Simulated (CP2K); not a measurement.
# B3LYP/def2-SVP run of C3H6O3 (1,3,5-trioxane)

What is the energy change on altering one bond length of C3H6O3 (1,3,5-trioxane) at B3LYP/def2-SVP? 

Program for the calculation: CP2K 2026.2.

## Step 1: The structure to begin with

C3H6O3 has 12 atoms, charge 0, and is taken as a singlet. As SMILES, `C1OCOCO1`. Geometry: relaxed at PBE0-D4/def2-TZVP. The six-membered ring is boat-like, not the chair, which as a rule lies lower.

Bond lengths: C1–O2 1.406 Å, O2–C3 1.406 Å, C3–O4 1.398 Å, O4–C5 1.404 Å, C1–O6 1.398 Å, C5–O6 1.404 Å, C1–H7 1.100 Å, C1–H8 1.090 Å, C3–H9 1.090 Å, C3–H10 1.100 Å, C5–H11 1.097 Å, C5–H12 1.097 Å. Some angles: C1–O2–C3 110.4°, O2–C1–O6 110.7°, O2–C3–O4 110.7°, C3–O4–C5 110.4°, O4–C5–O6 110.9°, C1–O6–C5 110.4°, O2–C1–H7 109.9°, O2–C1–H8 108.0°, O6–C1–H7 110.3°, O6–C1–H8 107.8°.

## Step 2: A single-point energy at B3LYP/def2-SVP

Contents of calc.inp:

```
&GLOBAL
 PROJECT_NAME calc
 RUN_TYPE ENERGY
 PRINT_LEVEL MEDIUM
&END

&FORCE_EVAL
 METHOD Quickstep
 &DFT
  BASIS_SET_FILE_NAME ./def2_svp.basis
  POTENTIAL_FILE_NAME POTENTIAL
  &QS
   METHOD GAPW
   EPS_DEFAULT 1.0E-10
  &END
  &MGRID
   CUTOFF 280
   REL_CUTOFF 50
   NGRIDS 4
  &END
  &POISSON
   PERIODIC NONE
   POISSON_SOLVER MULTIPOLE
  &END
  &SCF
   SCF_GUESS ATOMIC
   EPS_SCF 1.0E-07
   MAX_SCF 80
   ADDED_MOS 10
   &DIAGONALIZATION
    ALGORITHM STANDARD
   &END
   &MIXING
    METHOD DIRECT_P_MIXING
    ALPHA 0.4
   &END
  &END
  &XC
   &XC_FUNCTIONAL
    &HYB_GGA_XC_B3LYP
    &END
   &END
   &HF
    FRACTION 0.2
    &SCREENING
     EPS_SCHWARZ 1.0E-10
    &END
    &MEMORY
     MAX_MEMORY 1050
    &END
   &END
  &END
  &PRINT
   &MOMENTS
    PERIODIC F
    REFERENCE COM
    MAX_MOMENT 1
   &END
   &MO ON
    ENERGIES T
    OCCUPATION_NUMBERS T
    NDIGITS 6
    &EACH
     QS_SCF 0
    &END
    ADD_LAST NUMERIC
   &END
   &LOWDIN ON
   &END
   &HIRSHFELD OFF
   &END
   &MO_MOLDEN ON
    NDIGITS 8
   &END
  &END
 &END
 &SUBSYS
  &CELL
   ABC 10.9 10.1 10.5
   PERIODIC NONE
  &END
  &COORD
   C     -0.908600    -0.603100     0.776800
   O      0.282700    -0.252400     1.436900
   C      1.174400     0.367100     0.543000
   O      1.015900    -0.147200    -0.747600
   C     -0.237900     0.214400    -1.266900
   O     -1.194600     0.309800    -0.243100
   H     -0.823100    -1.619600     0.365200
   H     -1.720800    -0.556600     1.501700
   H      2.189000     0.139800     0.869000
   H      1.009000     1.454600     0.542700
   H     -0.501500    -0.561900    -1.995500
   H     -0.207400     1.199600    -1.748200
  &END
  &TOPOLOGY
   &CENTER_COORDINATES
   &END
  &END
  &KIND C
   BASIS_SET def2-SVP
   POTENTIAL ALL
   LEBEDEV_GRID 194
   RADIAL_GRID 100
  &END
  &KIND O
   BASIS_SET def2-SVP
   POTENTIAL ALL
   LEBEDEV_GRID 194
   RADIAL_GRID 100
  &END
  &KIND H
   BASIS_SET def2-SVP
   POTENTIAL ALL
   LEBEDEV_GRID 194
   RADIAL_GRID 100
  &END
 &END
&END
```

Run with:

```bash
OMP_NUM_THREADS=1 cp2k.psmp -i calc.inp -o calc.out
```

What it wrote, shortened:

```text
CP2K| version string:                                       CP2K version 2026.2
[...]
 GLOBAL| Method name                                                        CP2K
[...]
 GLOBAL| Run type                                                         ENERGY
[...]
 DFT| Spin restricted Kohn-Sham (RKS) calculation                            RKS
 DFT| Multiplicity                                                             1
[...]
 DFT| Charge                                                                   0
[...]
 FUNCTIONAL| HYB_GGA_XC_B3LYP:
[...]
 QS| Method:                                                                GAPW
[...]
 QS| Density cutoff [a.u.]:                                                140.0
[...]
 QS| Relative density cutoff [a.u.]:                                        25.0
[...]
                             - Atoms:                                         12
[...]
                             - Spherical basis functions:                    114
[...]
 Number of electrons:                                                         48
[...]
     1 P_Mix/Diag. 0.40E+00    6.7     0.53190226      -344.6782367181 -3.45E+02
[...]
    13 DIIS/Diag.  0.14E-06    2.1     0.00000008      -343.3006477726 -2.27E-13
  *** SCF run converged in    13 steps ***
[...]
  Overlap energy of the core charge distribution:               0.00000465718393
  Self energy of the core charge distribution:               -314.53144429397560
  Core Hamiltonian energy:                                    -37.48690431639962
  Hartree energy:                                             101.13719128771973
  Exchange-correlation energy:                                -15.60708592203683
  Hartree-Fock Exchange energy:                                -8.48165096072130
[...]
                     Mulliken Population Analysis
 #  Atom  Element  Kind  Atomic population                           Net charge
       1     C        1          5.623969                              0.376031
       2     O        2          8.394351                             -0.394351
       3     C        1          5.624192                              0.375808
       4     O        2          8.397154                             -0.397154
       5     C        1          5.599232                              0.400768
       6     O        2          8.397265                             -0.397265
       7     H        3          1.007330                             -0.007330
       8     H        3          0.980366                              0.019634
       9     H        3          0.980077                              0.019923
      10     H        3          1.007150                             -0.007150
      11     H        3          0.994399                              0.005601
      12     H        3          0.994513                              0.005487
[...]
  Dipole moment [Debye]
    X= -0.1396232E+00 Y=  0.1291657E+00 Z= -0.7374804E+00  Total=      0.7616139
 ENERGY| Total FORCE_EVAL ( QS ) energy [hartree]           -343.300647772621062
[...]
```

It took 34 s on 1 thread of Arm Neoverse V1, shared host; peak memory 0.74 GiB.

## Step 3: The distorted shape at the same level

Contents of job.inp:

```
&GLOBAL
   PROJECT job
   RUN_TYPE ENERGY
   PRINT_LEVEL MEDIUM
&END GLOBAL

&FORCE_EVAL
   METHOD QS
   &DFT
      BASIS_SET_FILE_NAME ./def2_svp.basis
      POTENTIAL_FILE_NAME POTENTIAL
      &QS
         METHOD GAPW
         EPS_DEFAULT 1.0E-10
      &END QS
      &MGRID
         CUTOFF 280
         REL_CUTOFF 50
         NGRIDS 4
      &END MGRID
      &POISSON
         PERIODIC NONE
         POISSON_SOLVER MULTIPOLE
      &END POISSON
      &SCF
         SCF_GUESS ATOMIC
         EPS_SCF 1.0E-07
         MAX_SCF 100
         ADDED_MOS 10
         &DIAGONALIZATION
            ALGORITHM STANDARD
         &END DIAGONALIZATION
         &MIXING
            METHOD DIRECT_P_MIXING
            ALPHA 0.4
         &END MIXING
      &END SCF
      &XC
         &XC_FUNCTIONAL
            &HYB_GGA_XC_B3LYP
            &END HYB_GGA_XC_B3LYP
         &END XC_FUNCTIONAL
         &HF
            FRACTION 0.2
            &SCREENING
               EPS_SCHWARZ 1.0E-10
            &END SCREENING
            &MEMORY
               MAX_MEMORY 1050
            &END MEMORY
         &END HF
      &END XC
      &PRINT
         &MOMENTS
            PERIODIC F
            REFERENCE COM
            MAX_MOMENT 1
         &END MOMENTS
         &MO ON
            ENERGIES T
            OCCUPATION_NUMBERS T
            NDIGITS 6
            &EACH
               QS_SCF 0
            &END EACH
            ADD_LAST NUMERIC
         &END MO
         &LOWDIN ON
         &END LOWDIN
         &HIRSHFELD OFF
         &END HIRSHFELD
      &END PRINT
   &END DFT
   &SUBSYS
      &CELL
         ABC 10.9 11.3 10.5
         PERIODIC NONE
      &END CELL
      &COORD
         C      4.307300     5.739302     6.273700
         O      5.498600     6.090002     6.933800
         C      6.390300     6.709502     6.039900
         O      6.231800     6.195202     4.749300
         C      4.978000     6.556802     4.230000
         O      4.021300     6.652202     5.253800
         H      4.495400     3.502999     5.368179
         H      3.495100     5.785802     6.998600
         H      7.404900     6.482202     6.365900
         H      6.224900     7.797002     6.039600
         H      4.714400     5.780502     3.501400
         H      5.008500     7.542002     3.748700
      &END COORD
      &KIND C
         BASIS_SET def2-SVP
         POTENTIAL ALL
         LEBEDEV_GRID 194
         RADIAL_GRID 100
      &END KIND
      &KIND O
         BASIS_SET def2-SVP
         POTENTIAL ALL
         LEBEDEV_GRID 194
         RADIAL_GRID 100
      &END KIND
      &KIND H
         BASIS_SET def2-SVP
         POTENTIAL ALL
         LEBEDEV_GRID 194
         RADIAL_GRID 100
      &END KIND
   &END SUBSYS
&END FORCE_EVAL
```

Run with:

```bash
OMP_NUM_THREADS=1 cp2k.psmp -i job.inp -o job.out
```

What it wrote, shortened:

```text
CP2K| version string:                                       CP2K version 2026.2
[...]
 GLOBAL| Method name                                                        CP2K
[...]
 GLOBAL| Run type                                                         ENERGY
[...]
 DFT| Spin restricted Kohn-Sham (RKS) calculation                            RKS
 DFT| Multiplicity                                                             1
[...]
 DFT| Charge                                                                   0
[...]
 FUNCTIONAL| HYB_GGA_XC_B3LYP:
[...]
 QS| Method:                                                                GAPW
[...]
 QS| Density cutoff [a.u.]:                                                140.0
[...]
 QS| Relative density cutoff [a.u.]:                                        25.0
[...]
                             - Atoms:                                         12
[...]
                             - Spherical basis functions:                    114
[...]
 Number of electrons:                                                         48
[...]
     1 P_Mix/Diag. 0.40E+00    6.8     0.53283332      -344.4178680077 -3.44E+02
[...]
    21 DIIS/Diag.  0.17E-06    2.2     0.00000008      -343.1508139215 -1.71E-13
  *** SCF run converged in    21 steps ***
[...]
  Overlap energy of the core charge distribution:               0.00000398014206
  Self energy of the core charge distribution:               -314.53144429397560
  Core Hamiltonian energy:                                    -37.99972093515517
  Hartree energy:                                             101.57874380019088
  Exchange-correlation energy:                                -15.42363918316151
  Hartree-Fock Exchange energy:                                -8.42022259343529
[...]
  Dipole moment [Debye]
    X=  0.4469154E+00 Y=  0.3092273E+01 Z= -0.2178540E+00  Total=      3.1319876
 ENERGY| Total FORCE_EVAL ( QS ) energy [hartree]           -343.150813921530414
[...]
```

Wall time 53 s (1 thread of Arm Neoverse V1, shared host); peak memory 0.8 GiB.

## Step 4: Summary of results

Level: B3LYP/def2-SVP.

| quantity | value |
| --- | --- |
| first shape: total energy | -343.30065 Eh |
| first shape: dipole moment | 0.76 D |
| first shape: HOMO energy | -7.19 eV |
| first shape: LUMO energy | 1.69 eV |
| first shape: HOMO–LUMO gap | 8.87 eV |
| distorted shape: total energy | -343.15081 Eh |
| distorted shape: dipole moment | 3.13 D |
| distorted shape: HOMO energy | -6.08 eV |
| distorted shape: LUMO energy | -2.67 eV |
| distorted shape: HOMO–LUMO gap | 3.41 eV |
| energy change with the C1–H7 bond stretched from 1.100 to 2.420 Å | 4.077 eV |

**Reading.** One bond (distorted shape) is far stretched, which a spin-restricted single reference describes badly; a broken-symmetry solution may lie lower. With the C1–H7 bond stretched from 1.100 to 2.420 Å the energy rises by 4.08 eV (393 kJ/mol). The first shape isn't relaxed at this level, so the change isn't measured from a minimum. A restricted reference can't describe the breaking bond well at this length.
